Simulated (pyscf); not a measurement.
Single points on ωB97X-D3(BJ)/def2-SVP structures (PySCF, gas phase).

Estimate by transition-state theory the rate constant of HO–SiH₂–O–Hf(Cl)(Cl)–Cl + hydrogen (H₂) -> silanol (HO–SiH₃) + HO–Hf(Cl)(Cl)–Cl (singlet surface; Hf–O, H–H, O–Si broken, H–O, Hf–O, H–Si formed) at 1200 K, with ωB97M-D3(BJ)/def2-TZVP energies (ideal gas, 1 atm, RRHO with modes under 100 cm⁻¹ raised to 100, one conformer, R ln 2 for chiral ones without a mode under 150 cm⁻¹; no tunnelling).

The electronic barrier is 38.1 kcal/mol and the thermal terms add +40.2, so ΔG‡ = 78.3 kcal/mol. With k_BT/h = 2.50e+13 s⁻¹ and RT = 2.385 kcal/mol, and a volume of 1.64e-19 cm³ per molecule at 1 atm, k = 2.3e-20 cm³ molecule⁻¹ s⁻¹. Wigner's tunnelling factor for 1561i cm⁻¹ would be 1.15. A shift of 1 kcal/mol in the barrier changes k by a factor 1.5. On the reactant side the descent ends in an adduct with a Hf–O, Hf–Si contact, 1.3 kcal/mol under the separated species and 40.5 kcal/mol under the saddle at ωB97X-D3(BJ)/def2-TZVP. On the product side the descent ends in an adduct with a Hf–O contact, 19.7 kcal/mol under the separated species and 27.3 kcal/mol under the saddle at ωB97X-D3(BJ)/def2-TZVP. What is counted as formed (Hf–O) is already present as a longer contact in the reactant adduct, and in the separated molecule too. What is counted as broken (Hf–O) persists as a longer contact in the product adduct; parting that adduct is a step of its own. At the saddle there is also a short H–Si contact that neither side keeps. HO–SiH₂–O–Hf(Cl)(Cl)–Cl is closed into a ring by a dative contact from the hydroxyl O to Hf, which also brings Si close to Hf. Its structure keeps one small imaginary mode (27i cm⁻¹), so it is not quite a minimum. One saddle was located; it need not be the lowest between these sides. Elements past Kr carry the def2 core potentials, without spin-orbit coupling.
